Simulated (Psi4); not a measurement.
**CH5Si (SMILES C[SiH2]): UPBE0/aug-cc-pVDZ**

Aim: the vertical ionisation energy of CH5Si at UPBE0/aug-cc-pVDZ, from 2 runs. 

Program for the calculation: Psi4 1.11.

1 further run of the same task is left out (it didn't finish).

## Step 1: Starting point

CH5Si has 7 atoms, charge 0, and is taken as a doublet. As SMILES, `C[SiH2]`. Geometry: relaxed at PBE0-D4/def2-TZVP.

Bond lengths: C1–Si2 1.875 Å, C1–H3 1.094 Å, C1–H4 1.092 Å, C1–H5 1.092 Å, Si2–H6 1.491 Å, Si2–H7 1.490 Å. Angles: C1–Si2–H6 111.8°, C1–Si2–H7 111.8°, Si2–C1–H3 110.5°, Si2–C1–H4 110.8°, Si2–C1–H5 110.8°, H6–Si2–H7 109.5°, H3–C1–H4 108.1°, H3–C1–H5 108.2°, H4–C1–H5 108.3°.

## Step 2: Energy and gradient at UPBE0/aug-cc-pVDZ

Input file job.in:

```
memory 2200 mb

molecule geom {
  0 2
  C     -0.122600    -0.803200     0.095200
  Si     0.176200     1.034800     0.314000
  H     -0.204800    -1.054900    -0.966600
  H      0.699200    -1.383300     0.519500
  H     -1.047100    -1.107700     0.589500
  H     -0.951500     1.846400    -0.225700
  H      1.450600     1.468000    -0.326000
  symmetry c1
  no_reorient
  no_com
}

set {
  basis aug-cc-pVDZ
  reference uks
  puream true
  e_convergence 1e-09
  d_convergence 1e-08
  scf_type pk
  dft_radial_points 99
  dft_spherical_points 590
  maxiter 100
}

e, wfn = gradient('pbe0', return_wfn=True)
oeprop(wfn, 'QUADRUPOLE', 'DIPOLE', 'WIBERG_LOWDIN_INDICES', title='PBE0')
```

On the command line:

```bash
$ psi4 -n 1 job.in job.out
```

job.out:

```text
[...]
  Running in c1 symmetry.
[...]
  Nuclear repulsion =   55.683077117445883
[...]
  Multiplicity = 2
[...]
  Nalpha       = 13
  Nbeta        = 12
[...]
    Number of basis functions: 95
[...]
   @UKS iter   1:  -330.11561087216739   -2.86942e-01   7.36445e-03 ADIIS/DIIS
[...]
   @UKS iter  11:  -330.37883769402998   -6.53699e-12   5.78693e-09 DIIS
[...]
   @S^2 Observed:                7.524325521E-01
[...]
  @UKS Final Energy:  -330.37883769402998
   => Energetics <=
    Nuclear Repulsion Energy =             55.6830771174458832
    One-Electron Energy =                -565.6337726484914583
    Two-Electron Energy =                 200.7450765901237162
    DFT Exchange-Correlation Energy =     -21.1732187531081344
    Empirical Dispersion Energy =           0.0000000000000000
    VV10 Nonlocal Energy =                  0.0000000000000000
    Total Energy =                       -330.3788376940300395
[...]
  -Total Gradient:
     Atom            X                  Y                   Z
    ------   -----------------  -----------------  -----------------
       1        0.000049001145     0.000682938652    -0.000274034016
       2       -0.000408120729    -0.002020357807    -0.003112425207
       3        0.000339472609     0.001048943269     0.004174984123
       4       -0.003188477933     0.002486376560    -0.001626313509
       5        0.003696542425     0.001415925252    -0.001920263046
       6        0.003080559663    -0.002325418028     0.001234770796
       7       -0.003568982574    -0.001288537793     0.001523904285
[...]
 Multipole Moments:
 ------------------------------------------------------------------------------------
     Multipole            Electronic (a.u.)      Nuclear  (a.u.)        Total (a.u.)
 ------------------------------------------------------------------------------------
 L = 1.  Multiply by 2.5417464519 to convert [e a0] to [Debye]
 Dipole X            :         -3.2280740            3.1702045           -0.0578695
 Dipole Y            :        -18.1855164           17.8324006           -0.3531159
 Dipole Z            :         -8.6699098            8.6131827           -0.0567271
 Magnitude           :                                                    0.3622950
 L = 2.  Multiply by 1.3450342976 to convert [e a0^2] to [Debye ang]
 Quadrupole XX       :        -35.0987416           18.4326561          -16.6660854
 Quadrupole XY       :        -14.1370482           14.0157959           -0.1212523
[...]
```

Wall time 59 s (1 thread of Intel Xeon Platinum 8259CL at 2.50GHz (Skylake/Cascade Lake), shared host); peak memory 1 GiB.

## Step 3: The singlet cation: the energy at PBE0/aug-cc-pVDZ

Input file calc.dat:

```
memory 2.2 GB

molecule mol {
  1 1
  C
  Si 1 1.87494
  H 1 1.094317 2 110.52863
  H 1 1.091743 3 108.14509 2 -121.48438
  H 1 1.091674 4 108.25734 3 116.95988
  H 2 1.490529 1 111.77425 5 -58.24645
  H 2 1.490422 6 109.46142 1 124.39949
  symmetry c1
}

set basis aug-cc-pVDZ
set puream true
set e_convergence 1e-09
set d_convergence 1e-08
set scf_type pk
set dft_radial_points 99
set dft_spherical_points 590

result, w = energy('pbe0', return_wfn=True)
oeprop(w, 'MULLIKEN_CHARGES', 'WIBERG_LOWDIN_INDICES', 'LOWDIN_CHARGES')
```

On the command line:

```bash
$ psi4 -n 1 calc.dat calc.out
```

calc.out:

```text
[...]
  Running in c1 symmetry.
[...]
  Nuclear repulsion =   55.683071782465383
[...]
  Multiplicity = 1
[...]
  Nalpha       = 12
  Nbeta        = 12
[...]
    Number of basis functions: 95
[...]
   @RKS iter   1:  -329.83846912991032   -9.80045e-03   7.00418e-03 DIIS/ADIIS
[...]
   @RKS iter  11:  -330.07543623143283   -1.76215e-12   2.68125e-09 DIIS
[...]
    Orbital Energies [Eh]
    ---------------------
    Doubly Occupied:
       1A    -66.588244     2A    -10.454732     3A     -5.650430
       4A     -3.990867     5A     -3.980449     6A     -3.980031
       7A     -0.953898     8A     -0.775270     9A     -0.649037
      10A     -0.643396    11A     -0.592538    12A     -0.583433
[...]
  @RKS Final Energy:  -330.07543623143283
   => Energetics <=
    Nuclear Repulsion Energy =             55.6830717824653831
    One-Electron Energy =                -558.9575684570637577
    Two-Electron Energy =                 194.1506765393288276
    DFT Exchange-Correlation Energy =     -20.9516160961633489
    Empirical Dispersion Energy =           0.0000000000000000
    VV10 Nonlocal Energy =                  0.0000000000000000
    Total Energy =                       -330.0754362314328318
[...]
 Multipole Moments:
 ------------------------------------------------------------------------------------
     Multipole            Electronic (a.u.)      Nuclear  (a.u.)        Total (a.u.)
 ------------------------------------------------------------------------------------
 L = 1.  Multiply by 2.5417464519 to convert [e a0] to [Debye]
 Dipole X            :          0.0025914           -0.0019663            0.0006252
 Dipole Y            :         -1.3892377            1.1039403           -0.2852974
 Dipole Z            :          2.8083007           -2.3714353            0.4368654
 Magnitude           :                                                    0.5217724
[...]
  Mulliken Charges: (a.u.)
   Center  Symbol    Alpha    Beta     Spin     Total
       1     C     2.84476  2.84476  0.00000  0.31048
       2    SI     6.68054  6.68054  0.00000  0.63891
       3     H     0.56007  0.56007  0.00000 -0.12015
       4     H     0.56791  0.56791  0.00000 -0.13582
       5     H     0.56802  0.56802  0.00000 -0.13603
       6     H     0.38939  0.38939  0.00000  0.22122
       7     H     0.38930  0.38930  0.00000  0.22139
   Total alpha = 12.00000, Total beta = 12.00000, Total charge =  1.00000
  Lowdin Charges: (a.u.)
[...]
```

Run time: 34 s. Hardware: 1 thread of Intel Xeon Platinum 8259CL at 2.50GHz (Skylake/Cascade Lake), shared host; peak memory 1 GiB.

## Step 4: Results

At UPBE0/aug-cc-pVDZ:

```
                                          quantity          value
                       doublet CH5Si: total energy  -330.37884 Eh
                      doublet CH5Si: dipole moment         0.92 D
 doublet CH5Si: HOMO energy (highest over α and β)       -5.91 eV
  doublet CH5Si: LUMO energy (lowest over α and β)       -2.13 eV
                               doublet CH5Si: ⟨S²⟩          0.752
           doublet CH5Si: largest force on an atom     0.226 eV/Å
                      singlet cation: total energy  -330.07544 Eh
                       singlet cation: HOMO energy      -15.88 eV
                       singlet cation: LUMO energy      -10.38 eV
                     singlet cation: HOMO–LUMO gap        5.49 eV
vertical ionisation energy (to the singlet cation)       8.256 eV
```

What this shows: The vertical ionisation energy comes to 8.26 eV (797 kJ/mol). Mulliken charges (singlet cation) run from -0.14 on H5 to +0.64 on Si2; in a basis this large or diffuse they mean little.
